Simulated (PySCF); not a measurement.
# 1-fluorobutane: core binding energies at several levels of theory, part 2 of 3

PySCF 2.14.0. Atoms count from 0.

### 6 Core holes by ΔSCF: PBE, X2C

What the job is given:

```
{"job": {"kind": "xps", "xc": "PBE"}, "charge": 0, "multiplicity": 1}
C     -1.893524    -0.056993    -0.130145
C     -0.485673    -0.235088     0.413267
C      0.597659     0.144746    -0.586454
C      1.996425     0.049521    -0.025652
F      2.151647     0.922986     1.026439
H     -2.062118    -0.679206    -1.024021
H     -2.079229     0.989980    -0.419812
H     -2.653406    -0.334319     0.615769
H     -0.350677     0.376117     1.320585
H     -0.335156    -1.283028     0.728722
H      0.538676    -0.499882    -1.481170
H      0.434020     1.177930    -0.939845
H      2.749828     0.295428    -0.793297
H      2.204554    -0.970754     0.345123
```

Method: delta-SCF UKS PBE, pcX-2 on the ionised atom, pcseg-1 elsewhere, spin-free X2C.

What it wrote:

```text
ground state, core basis on atom 0 (C), 146 functions
  cycle   1  E = -257.39343519  |g| = 5.77e-01
  cycle   2  E = -257.27073882  |g| = 9.49e-01
  cycle   3  E = -257.47271289  |g| = 8.06e-02
  cycle   4  E = -257.47368093  |g| = 4.45e-02
  cycle   5  E = -257.47407330  |g| = 7.30e-03
  cycle   6  E = -257.47408274  |g| = 3.15e-03
  cycle   7  E = -257.47408659  |g| = 3.41e-04
  E(ground) = -257.47367172 Eh
hole in C 1s of atom 0
  cycle   1  E = -246.27541107  |g| = 1.52e+00
  cycle   2  E = -245.45746407  |g| = 1.94e+00
  cycle   3  E = -246.77946556  |g| = 3.22e-01
  cycle   4  E = -246.81719375  |g| = 1.09e-01
  cycle   5  E = -246.82218149  |g| = 4.26e-02
  cycle   6  E = -246.82298177  |g| = 1.22e-02
  cycle   7  E = -246.82302858  |g| = 3.48e-03
  cycle   8  E = -246.82303168  |g| = 6.85e-04
  cycle   9  E = -246.82303300  |g| = 3.11e-04
  E(ion) = -246.82264373 Eh   <S^2> = 0.7604   hole on atom = 1.000   binding energy = 289.829 eV
ground state, core basis on atom 1 (C), 146 functions
  cycle   1  E = -257.47478242  |g| = 7.25e-02
  cycle   2  E = -257.47471267  |g| = 2.27e-02
  cycle   3  E = -257.47463104  |g| = 2.91e-02
  cycle   4  E = -257.47483444  |g| = 1.28e-03
  cycle   5  E = -257.47483413  |g| = 4.98e-04
  E(ground) = -257.47445127 Eh
hole in C 1s of atom 1
  cycle   1  E = -246.26908619  |g| = 1.53e+00
  cycle   2  E = -245.26067907  |g| = 2.07e+00
  cycle   3  E = -246.77382352  |g| = 3.43e-01
  cycle   4  E = -246.81846626  |g| = 1.09e-01
  cycle   5  E = -246.82240351  |g| = 5.06e-02
  cycle   6  E = -246.82331702  |g| = 1.16e-02
  cycle   7  E = -246.82336440  |g| = 3.50e-03
  cycle   8  E = -246.82336952  |g| = 6.34e-04
  cycle   9  E = -246.82337013  |g| = 2.98e-04
  E(ion) = -246.82305191 Eh   <S^2> = 0.7606   hole on atom = 1.000   binding energy = 289.839 eV
ground state, core basis on atom 2 (C), 146 functions
  cycle   1  E = -257.47513012  |g| = 7.29e-02
  cycle   2  E = -257.47504633  |g| = 2.51e-02
  cycle   3  E = -257.47496412  |g| = 3.14e-02
  cycle   4  E = -257.47519033  |g| = 3.16e-03
  cycle   5  E = -257.47519083  |g| = 4.64e-04
  E(ground) = -257.47469253 Eh
hole in C 1s of atom 2
  cycle   1  E = -246.26537970  |g| = 1.53e+00
  cycle   2  E = -245.20215625  |g| = 2.12e+00
  cycle   3  E = -246.75485109  |g| = 4.05e-01
  cycle   4  E = -246.78935178  |g| = 3.00e-01
  cycle   5  E = -246.81766670  |g| = 5.75e-02
  cycle   6  E = -246.81885415  |g| = 1.44e-02
  cycle   7  E = -246.81895026  |g| = 3.18e-03
  cycle   8  E = -246.81895464  |g| = 8.17e-04
  cycle   9  E = -246.81895502  |g| = 3.52e-04
  E(ion) = -246.81848088 Eh   <S^2> = 0.7605   hole on atom = 1.000   binding energy = 289.970 eV
ground state, core basis on atom 3 (C), 146 functions
  cycle   1  E = -257.47796342  |g| = 7.55e-02
  cycle   2  E = -257.47773198  |g| = 4.38e-02
  cycle   3  E = -257.47775683  |g| = 4.34e-02
  cycle   4  E = -257.47808356  |g| = 5.57e-03
  cycle   5  E = -257.47808979  |g| = 5.71e-04
  cycle   6  E = -257.47808944  |g| = 1.37e-04
  E(ground) = -257.47763281 Eh
hole in C 1s of atom 3
  cycle   1  E = -246.20417297  |g| = 1.52e+00
  cycle   2  E = -242.67589758  |g| = 2.77e+00
  cycle   3  E = -246.38895869  |g| = 9.05e-01
  cycle   4  E = -246.65199465  |g| = 5.09e-01
  cycle   5  E = -246.73790941  |g| = 1.49e-01
  cycle   6  E = -246.74327988  |g| = 7.43e-02
  cycle   7  E = -246.74588486  |g| = 8.21e-03
  cycle   8  E = -246.74591892  |g| = 2.20e-03
  cycle   9  E = -246.74592169  |g| = 9.26e-04
  cycle  10  E = -246.74592181  |g| = 2.69e-04
  E(ion) = -246.74547184 Eh   <S^2> = 0.7618   hole on atom = 1.000   binding energy = 292.037 eV
ground state, core basis on atom 4 (F), 146 functions
  cycle   1  E = -257.52560036  |g| = 1.38e-01
  cycle   2  E = -257.52501042  |g| = 7.34e-02
  cycle   3  E = -257.52466089  |g| = 8.88e-02
  cycle   4  E = -257.52580824  |g| = 1.68e-03
  cycle   5  E = -257.52580897  |g| = 7.36e-04
  cycle   6  E = -257.52580784  |g| = 9.22e-05
  E(ground) = -257.52530330 Eh
hole in F 1s of atom 4
  cycle   1  E = -231.22697730  |g| = 2.61e+00
  cycle   2  E = -229.95933633  |g| = 2.68e+00
  cycle   3  E = -231.76547087  |g| = 8.32e-01
  cycle   4  E = -232.05212318  |g| = 4.14e-01
  cycle   5  E = -232.12343897  |g| = 7.74e-02
  cycle   6  E = -232.12539717  |g| = 3.47e-02
  cycle   7  E = -232.12601018  |g| = 3.64e-03
  cycle   8  E = -232.12601526  |g| = 1.28e-03
  cycle   9  E = -232.12601618  |g| = 4.88e-04
  E(ion) = -232.12549415 Eh   <S^2> = 0.7543   hole on atom = 1.000   binding energy = 691.164 eV
```

Wall time 15 s (1 thread of Arm Neoverse V2, shared host); peak memory 0.56 GiB.

Binding energies by hole, beside the orbital energy of the ground state; the difference holds orbital relaxation and, for a density functional, its self-interaction error:

```tsv
hole	stands for	environment	ΔSCF (eV)	−ε (eV)	⟨S²⟩
C1s on C0	C0	methyl carbon	289.83	268.8	0.760
C1s on C1	C1	sp3 CH2	289.84	269.0	0.761
C1s on C2	C2	sp3 CH2	289.97	269.1	0.761
C1s on C3	C3	sp3 CH2 bonded to F	292.04	270.9	0.762
F1s on F4	F4	fluorine on an sp3 carbon	691.16	660.0	0.754
```

### 7 Core holes by ΔSCF: HF, X2C

The job, as its differences from that of step 6:

```diff
@@ -1,2 +1,2 @@
-{"job": {"kind": "xps", "xc": "PBE"}, "charge": 0, "multiplicity": 1}
+{"job": {"kind": "xps", "xc": "HF"}, "charge": 0, "multiplicity": 1}
 C     -1.893524    -0.056993    -0.130145
```

Level: delta-SCF UKS HF, pcX-2 on the ionised atom, pcseg-1 elsewhere, spin-free X2C.

What it wrote:

```text
ground state, core basis on atom 0 (C), 146 functions
  cycle   1  E = -256.16063740  |g| = 5.45e-01
  cycle   2  E = -256.22589604  |g| = 2.84e-01
  cycle   3  E = -256.24031199  |g| = 6.15e-02
  cycle   4  E = -256.24138105  |g| = 1.25e-02
  cycle   5  E = -256.24142351  |g| = 2.55e-03
  cycle   6  E = -256.24142646  |g| = 6.90e-04
  cycle   7  E = -256.24142669  |g| = 1.98e-04
  E(ground) = -256.24142669 Eh
hole in C 1s of atom 0
  cycle   1  E = -245.01800000  |g| = 1.49e+00
  cycle   2  E = -245.38188867  |g| = 7.39e-01
  cycle   3  E = -245.55948781  |g| = 9.96e-02
  cycle   4  E = -245.56366577  |g| = 2.14e-02
  cycle   5  E = -245.56421918  |g| = 1.42e-02
  cycle   6  E = -245.56460658  |g| = 7.44e-03
  cycle   7  E = -245.56474114  |g| = 2.45e-03
  cycle   8  E = -245.56475128  |g| = 8.93e-04
  cycle   9  E = -245.56475226  |g| = 2.55e-04
  E(ion) = -245.56475226 Eh   <S^2> = 0.7860   hole on atom = 1.000   binding energy = 290.527 eV
ground state, core basis on atom 1 (C), 146 functions
  cycle   1  E = -256.24395174  |g| = 2.70e-02
  cycle   2  E = -256.24403431  |g| = 4.26e-03
  cycle   3  E = -256.24403886  |g| = 1.68e-03
  cycle   4  E = -256.24403963  |g| = 2.83e-04
  E(ground) = -256.24403963 Eh
hole in C 1s of atom 1
  cycle   1  E = -245.01533323  |g| = 1.50e+00
  cycle   2  E = -245.36322015  |g| = 7.80e-01
  cycle   3  E = -245.56343391  |g| = 1.08e-01
  cycle   4  E = -245.56842066  |g| = 2.18e-02
  cycle   5  E = -245.56901612  |g| = 1.38e-02
  cycle   6  E = -245.56940155  |g| = 7.25e-03
  cycle   7  E = -245.56953379  |g| = 2.35e-03
  cycle   8  E = -245.56954313  |g| = 8.80e-04
  cycle   9  E = -245.56954402  |g| = 3.13e-04
  E(ion) = -245.56954402 Eh   <S^2> = 0.7871   hole on atom = 1.000   binding energy = 290.468 eV
ground state, core basis on atom 2 (C), 146 functions
  cycle   1  E = -256.24440603  |g| = 2.80e-02
  cycle   2  E = -256.24450547  |g| = 5.37e-03
  cycle   3  E = -256.24451248  |g| = 2.22e-03
  cycle   4  E = -256.24451382  |g| = 3.52e-04
  E(ground) = -256.24451382 Eh
hole in C 1s of atom 2
  cycle   1  E = -245.00987835  |g| = 1.50e+00
  cycle   2  E = -245.35947998  |g| = 7.75e-01
  cycle   3  E = -245.55617915  |g| = 1.10e-01
  cycle   4  E = -245.56120639  |g| = 2.55e-02
  cycle   5  E = -245.56173365  |g| = 1.60e-02
  cycle   6  E = -245.56213266  |g| = 9.00e-03
  cycle   7  E = -245.56233423  |g| = 2.99e-03
  cycle   8  E = -245.56235345  |g| = 8.80e-04
  cycle   9  E = -245.56235471  |g| = 3.12e-04
  E(ion) = -245.56235471 Eh   <S^2> = 0.7861   hole on atom = 1.000   binding energy = 290.676 eV
ground state, core basis on atom 3 (C), 146 functions
  cycle   1  E = -256.24650920  |g| = 3.10e-02
  cycle   2  E = -256.24663343  |g| = 6.37e-03
  cycle   3  E = -256.24664260  |g| = 2.65e-03
  cycle   4  E = -256.24664436  |g| = 5.35e-04
  cycle   5  E = -256.24664448  |g| = 2.15e-04
  E(ground) = -256.24664448 Eh
hole in C 1s of atom 3
  cycle   1  E = -244.93580022  |g| = 1.48e+00
  cycle   2  E = -245.27508857  |g| = 7.89e-01
  cycle   3  E = -245.46642455  |g| = 1.48e-01
  cycle   4  E = -245.47413911  |g| = 4.58e-02
  cycle   5  E = -245.47516140  |g| = 1.86e-02
  cycle   6  E = -245.47577068  |g| = 1.17e-02
  cycle   7  E = -245.47617253  |g| = 5.36e-03
  cycle   8  E = -245.47625324  |g| = 2.56e-03
  cycle   9  E = -245.47626836  |g| = 1.41e-03
  cycle  10  E = -245.47627352  |g| = 6.07e-04
  cycle  11  E = -245.47627447  |g| = 1.80e-04
  E(ion) = -245.47627447 Eh   <S^2> = 0.7982   hole on atom = 1.000   binding energy = 293.077 eV
ground state, core basis on atom 4 (F), 146 functions
  cycle   1  E = -256.29608858  |g| = 3.83e-02
  cycle   2  E = -256.29617357  |g| = 8.37e-03
  cycle   3  E = -256.29618234  |g| = 4.56e-03
  cycle   4  E = -256.29618529  |g| = 5.39e-04
  cycle   5  E = -256.29618545  |g| = 1.66e-04
  E(ground) = -256.29618545 Eh
hole in F 1s of atom 4
  cycle   1  E = -230.00089688  |g| = 2.56e+00
  cycle   2  E = -230.66741073  |g| = 1.17e+00
  cycle   3  E = -230.88832330  |g| = 8.31e-02
  cycle   4  E = -230.89013159  |g| = 1.83e-02
  cycle   5  E = -230.89034826  |g| = 8.43e-03
  cycle   6  E = -230.89040039  |g| = 2.49e-03
  cycle   7  E = -230.89040593  |g| = 7.42e-04
  cycle   8  E = -230.89040647  |g| = 2.70e-04
  E(ion) = -230.89040647 Eh   <S^2> = 0.7614   hole on atom = 1.000   binding energy = 691.326 eV
```

Run time: 14 s. Hardware: 1 thread of Arm Neoverse V2, shared host; peak memory 0.56 GiB.

The holes in one table. −ε is the ground-state orbital energy:

```tsv
hole	stands for	environment	ΔSCF (eV)	−ε (eV)	⟨S²⟩
C1s on C0	C0	methyl carbon	290.53	305.4	0.786
C1s on C1	C1	sp3 CH2	290.47	305.5	0.787
C1s on C2	C2	sp3 CH2	290.68	305.7	0.786
C1s on C3	C3	sp3 CH2 bonded to F	293.08	307.8	0.798
F1s on F4	F4	fluorine on an sp3 carbon	691.33	715.5	0.761
```

### 8 X-ray photoelectron lines: SCAN, X2C

The job, as its differences from that of step 7:

```diff
@@ -1,2 +1,2 @@
-{"job": {"kind": "xps", "xc": "HF"}, "charge": 0, "multiplicity": 1}
+{"job": {"kind": "xps", "basis": "pcX-1"}, "charge": 0, "multiplicity": 1}
 C     -1.893524    -0.056993    -0.130145
```

Method: delta-SCF UKS SCAN, pcX-1 on the ionised atom, pcseg-1 elsewhere, spin-free X2C.

What it wrote:

```text
ground state, core basis on atom 0 (C), 125 functions
  cycle   1  E = -257.59681138  |g| = 5.57e-01
  cycle   2  E = -257.52928685  |g| = 8.12e-01
  cycle   3  E = -257.66632096  |g| = 8.26e-02
  cycle   4  E = -257.66734357  |g| = 4.03e-02
  cycle   5  E = -257.66767820  |g| = 6.88e-03
  cycle   6  E = -257.66768674  |g| = 2.52e-03
  cycle   7  E = -257.66768933  |g| = 4.92e-04
  E(ground) = -257.67226252 Eh
hole in C 1s of atom 0
  cycle   1  E = -246.43552181  |g| = 1.50e+00
  cycle   2  E = -245.94329052  |g| = 1.68e+00
  cycle   3  E = -246.95051731  |g| = 3.06e-01
  cycle   4  E = -246.98416051  |g| = 7.26e-02
  cycle   5  E = -246.98607057  |g| = 3.89e-02
  cycle   6  E = -246.98675372  |g| = 1.11e-02
  cycle   7  E = -246.98679471  |g| = 3.81e-03
  cycle   8  E = -246.98680377  |g| = 1.10e-03
  cycle   9  E = -246.98680516  |g| = 5.70e-04
  cycle  10  E = -246.98680474  |g| = 2.52e-04
  E(ion) = -246.99076499 Eh   <S^2> = 0.7672   hole on atom = 1.000   binding energy = 290.658 eV
ground state, core basis on atom 1 (C), 125 functions
  cycle   1  E = -257.66770309  |g| = 4.49e-02
  cycle   2  E = -257.66741811  |g| = 5.46e-02
  cycle   3  E = -257.66815562  |g| = 2.83e-03
  cycle   4  E = -257.66815671  |g| = 2.06e-03
  cycle   5  E = -257.66815780  |g| = 4.74e-04
  E(ground) = -257.67273561 Eh
hole in C 1s of atom 1
  cycle   1  E = -246.42867274  |g| = 1.51e+00
  cycle   2  E = -245.79062074  |g| = 1.80e+00
  cycle   3  E = -246.94367379  |g| = 3.32e-01
  cycle   4  E = -246.98568934  |g| = 7.04e-02
  cycle   5  E = -246.98721805  |g| = 3.78e-02
  cycle   6  E = -246.98775186  |g| = 9.52e-03
  cycle   7  E = -246.98778266  |g| = 4.40e-03
  cycle   8  E = -246.98779423  |g| = 1.20e-03
  cycle   9  E = -246.98779635  |g| = 4.54e-04
  E(ion) = -246.99157792 Eh   <S^2> = 0.7679   hole on atom = 1.000   binding energy = 290.649 eV
ground state, core basis on atom 2 (C), 125 functions
  cycle   1  E = -257.66787645  |g| = 4.29e-02
  cycle   2  E = -257.66761125  |g| = 5.24e-02
  cycle   3  E = -257.66827313  |g| = 3.42e-03
  cycle   4  E = -257.66827396  |g| = 2.89e-03
  cycle   5  E = -257.66827639  |g| = 5.75e-04
  cycle   6  E = -257.66827581  |g| = 1.14e-04
  E(ground) = -257.67289081 Eh
hole in C 1s of atom 2
  cycle   1  E = -246.42424505  |g| = 1.51e+00
  cycle   2  E = -245.74382032  |g| = 1.83e+00
  cycle   3  E = -246.92736904  |g| = 3.79e-01
  cycle   4  E = -246.96550712  |g| = 2.26e-01
  cycle   5  E = -246.98106359  |g| = 5.11e-02
  cycle   6  E = -246.98194505  |g| = 1.16e-02
  cycle   7  E = -246.98201331  |g| = 3.49e-03
  cycle   8  E = -246.98202221  |g| = 1.29e-03
  cycle   9  E = -246.98202528  |g| = 6.50e-04
  cycle  10  E = -246.98202499  |g| = 3.12e-04
  E(ion) = -246.98561338 Eh   <S^2> = 0.7678   hole on atom = 1.000   binding energy = 290.816 eV
ground state, core basis on atom 3 (C), 125 functions
  cycle   1  E = -257.66709644  |g| = 4.33e-02
  cycle   2  E = -257.66680304  |g| = 5.49e-02
  cycle   3  E = -257.66749215  |g| = 4.97e-03
  cycle   4  E = -257.66749323  |g| = 4.17e-03
  cycle   5  E = -257.66749637  |g| = 5.39e-04
  cycle   6  E = -257.66749749  |g| = 1.23e-04
  E(ground) = -257.67150331 Eh
hole in C 1s of atom 3
  cycle   1  E = -246.35608465  |g| = 1.50e+00
  cycle   2  E = -243.27238304  |g| = 2.51e+00
  cycle   3  E = -246.57544623  |g| = 8.63e-01
  cycle   4  E = -246.82778279  |g| = 4.34e-01
  cycle   5  E = -246.89302346  |g| = 1.37e-01
  cycle   6  E = -246.89790443  |g| = 5.90e-02
  cycle   7  E = -246.89964544  |g| = 8.08e-03
  cycle   8  E = -246.89968917  |g| = 3.05e-03
  cycle   9  E = -246.89969696  |g| = 1.85e-03
  cycle  10  E = -246.89970023  |g| = 7.96e-04
  cycle  11  E = -246.89969974  |g| = 2.03e-04
  E(ion) = -246.90423400 Eh   <S^2> = 0.7716   hole on atom = 1.000   binding energy = 292.992 eV
ground state, core basis on atom 4 (F), 125 functions
  cycle   1  E = -257.66381676  |g| = 4.62e-02
  cycle   2  E = -257.66363264  |g| = 4.50e-02
  cycle   3  E = -257.66411734  |g| = 1.10e-02
  cycle   4  E = -257.66413609  |g| = 5.77e-03
  cycle   5  E = -257.66414011  |g| = 4.77e-04
  E(ground) = -257.67062750 Eh
hole in F 1s of atom 4
  cycle   1  E = -231.34725030  |g| = 2.57e+00
  cycle   2  E = -231.21441786  |g| = 2.12e+00
  cycle   3  E = -232.16295559  |g| = 3.73e-01
  cycle   4  E = -232.19573268  |g| = 1.88e-01
  cycle   5  E = -232.21371539  |g| = 3.45e-02
  cycle   6  E = -232.21421649  |g| = 8.56e-03
  cycle   7  E = -232.21425084  |g| = 2.73e-03
  cycle   8  E = -232.21425426  |g| = 7.41e-04
  cycle   9  E = -232.21425378  |g| = 1.81e-04
  E(ion) = -232.22614107 Eh   <S^2> = 0.7564   hole on atom = 1.000   binding energy = 692.380 eV
```

Wall time 21 s (1 thread of Arm Neoverse V2, shared host); peak memory 0.56 GiB.

Binding energies by hole, beside the orbital energy of the ground state; the difference holds orbital relaxation and, for a density functional, its self-interaction error:

```tsv
hole	stands for	environment	ΔSCF (eV)	−ε (eV)	⟨S²⟩
C1s on C0	C0	methyl carbon	290.66	273.3	0.767
C1s on C1	C1	sp3 CH2	290.65	273.5	0.768
C1s on C2	C2	sp3 CH2	290.82	273.6	0.768
C1s on C3	C3	sp3 CH2 bonded to F	292.99	275.4	0.772
F1s on F4	F4	fluorine on an sp3 carbon	692.38	665.6	0.756
```

### 9 Core holes by ΔSCF: SCAN, X2C

The job, as its differences from that of step 8:

```diff
@@ -1,2 +1,2 @@
-{"job": {"kind": "xps", "basis": "pcX-1"}, "charge": 0, "multiplicity": 1}
+{"job": {"kind": "xps", "basis": "def2-TZVP"}, "charge": 0, "multiplicity": 1}
 C     -1.893524    -0.056993    -0.130145
```

Level: delta-SCF UKS SCAN, def2-TZVP on the ionised atom, pcseg-1 elsewhere, spin-free X2C.

What it wrote:

```text
ground state, core basis on atom 0 (C), 132 functions
  cycle   1  E = -257.61213972  |g| = 5.65e-01
  cycle   2  E = -257.54021325  |g| = 8.27e-01
  cycle   3  E = -257.68434130  |g| = 8.21e-02
  cycle   4  E = -257.68536954  |g| = 3.94e-02
  cycle   5  E = -257.68568637  |g| = 7.51e-03
  cycle   6  E = -257.68569939  |g| = 2.71e-03
  cycle   7  E = -257.68569899  |g| = 5.76e-04
  cycle   8  E = -257.68569990  |g| = 1.13e-04
  E(ground) = -257.69071782 Eh
hole in C 1s of atom 0
  cycle   1  E = -246.45219732  |g| = 1.46e+00
  cycle   2  E = -245.98793309  |g| = 1.55e+00
  cycle   3  E = -246.94050541  |g| = 3.42e-01
  cycle   4  E = -246.98794524  |g| = 7.45e-02
  cycle   5  E = -246.99035597  |g| = 3.11e-02
  cycle   6  E = -246.99077533  |g| = 1.15e-02
  cycle   7  E = -246.99082160  |g| = 3.69e-03
  cycle   8  E = -246.99083009  |g| = 1.21e-03
  cycle   9  E = -246.99083081  |g| = 5.35e-04
  cycle  10  E = -246.99083108  |g| = 2.99e-04
  E(ion) = -246.99483656 Eh   <S^2> = 0.7662   hole on atom = 1.000   binding energy = 291.050 eV
ground state, core basis on atom 1 (C), 132 functions
  cycle   1  E = -257.68666971  |g| = 2.18e-02
  cycle   2  E = -257.68662597  |g| = 2.45e-02
  cycle   3  E = -257.68677781  |g| = 2.22e-03
  cycle   4  E = -257.68677939  |g| = 9.06e-04
  cycle   5  E = -257.68677860  |g| = 3.84e-04
  E(ground) = -257.69185226 Eh
hole in C 1s of atom 1
  cycle   1  E = -246.44630100  |g| = 1.47e+00
  cycle   2  E = -245.82509147  |g| = 1.68e+00
  cycle   3  E = -246.93247249  |g| = 3.71e-01
  cycle   4  E = -246.99052378  |g| = 6.64e-02
  cycle   5  E = -246.99196949  |g| = 3.58e-02
  cycle   6  E = -246.99243618  |g| = 1.04e-02
  cycle   7  E = -246.99247537  |g| = 4.27e-03
  cycle   8  E = -246.99248749  |g| = 1.40e-03
  cycle   9  E = -246.99248925  |g| = 4.75e-04
  E(ion) = -246.99628762 Eh   <S^2> = 0.7671   hole on atom = 1.000   binding energy = 291.041 eV
ground state, core basis on atom 2 (C), 132 functions
  cycle   1  E = -257.68717270  |g| = 2.10e-02
  cycle   2  E = -257.68713611  |g| = 2.36e-02
  cycle   3  E = -257.68727185  |g| = 2.18e-03
  cycle   4  E = -257.68727269  |g| = 8.59e-04
  cycle   5  E = -257.68727308  |g| = 4.40e-04
  E(ground) = -257.69240254 Eh
hole in C 1s of atom 2
  cycle   1  E = -246.44226074  |g| = 1.47e+00
  cycle   2  E = -245.77880585  |g| = 1.71e+00
  cycle   3  E = -246.91595671  |g| = 4.18e-01
  cycle   4  E = -246.97008983  |g| = 2.30e-01
  cycle   5  E = -246.98647701  |g| = 4.33e-02
  cycle   6  E = -246.98713385  |g| = 1.24e-02
  cycle   7  E = -246.98721224  |g| = 3.41e-03
  cycle   8  E = -246.98722284  |g| = 1.44e-03
  cycle   9  E = -246.98722517  |g| = 6.19e-04
  cycle  10  E = -246.98722531  |g| = 3.64e-04
  E(ion) = -246.99085062 Eh   <S^2> = 0.7668   hole on atom = 1.000   binding energy = 291.204 eV
ground state, core basis on atom 3 (C), 132 functions
  cycle   1  E = -257.69023623  |g| = 2.24e-02
  cycle   2  E = -257.69017971  |g| = 2.72e-02
  cycle   3  E = -257.69033373  |g| = 4.86e-03
  cycle   4  E = -257.69033599  |g| = 2.51e-03
  cycle   5  E = -257.69033712  |g| = 3.13e-04
  E(ground) = -257.69480903 Eh
hole in C 1s of atom 3
  cycle   1  E = -246.37861003  |g| = 1.46e+00
  cycle   2  E = -243.33394943  |g| = 2.37e+00
  cycle   3  E = -246.54767337  |g| = 9.02e-01
  cycle   4  E = -246.82486455  |g| = 4.60e-01
  cycle   5  E = -246.90187448  |g| = 1.44e-01
  cycle   6  E = -246.90736309  |g| = 6.68e-02
  cycle   7  E = -246.90964118  |g| = 8.78e-03
  cycle   8  E = -246.90968841  |g| = 3.22e-03
  cycle   9  E = -246.90969631  |g| = 1.84e-03
  cycle  10  E = -246.90969768  |g| = 8.64e-04
  cycle  11  E = -246.90969960  |g| = 2.13e-04
  E(ion) = -246.91422760 Eh   <S^2> = 0.7704   hole on atom = 1.000   binding energy = 293.355 eV
ground state, core basis on atom 4 (F), 132 functions
  cycle   1  E = -257.72638563  |g| = 5.31e-02
  cycle   2  E = -257.72594107  |g| = 7.14e-02
  cycle   3  E = -257.72664526  |g| = 1.19e-02
  cycle   4  E = -257.72666356  |g| = 4.02e-03
  cycle   5  E = -257.72666724  |g| = 2.52e-04
  E(ground) = -257.73305040 Eh
hole in F 1s of atom 4
  cycle   1  E = -231.39460563  |g| = 2.46e+00
  cycle   2  E = -231.28208155  |g| = 1.90e+00
  cycle   3  E = -232.18637015  |g| = 4.17e-01
  cycle   4  E = -232.23611420  |g| = 1.82e-01
  cycle   5  E = -232.25248161  |g| = 4.07e-02
  cycle   6  E = -232.25318810  |g| = 8.57e-03
  cycle   7  E = -232.25322445  |g| = 2.60e-03
  cycle   8  E = -232.25322735  |g| = 8.64e-04
  cycle   9  E = -232.25322700  |g| = 1.63e-04
  E(ion) = -232.26555846 Eh   <S^2> = 0.7562   hole on atom = 1.000   binding energy = 693.006 eV
```

Wall time 23 s (1 thread of Arm Neoverse V2, shared host); peak memory 0.56 GiB.

Binding energies by hole, beside the orbital energy of the ground state; the difference holds orbital relaxation and, for a density functional, its self-interaction error:

```tsv
hole	stands for	environment	ΔSCF (eV)	−ε (eV)	⟨S²⟩
C1s on C0	C0	methyl carbon	291.05	273.3	0.766
C1s on C1	C1	sp3 CH2	291.04	273.5	0.767
C1s on C2	C2	sp3 CH2	291.20	273.6	0.767
C1s on C3	C3	sp3 CH2 bonded to F	293.35	275.4	0.770
F1s on F4	F4	fluorine on an sp3 carbon	693.01	666.2	0.756
```

(Continued in part 3 of 3.)
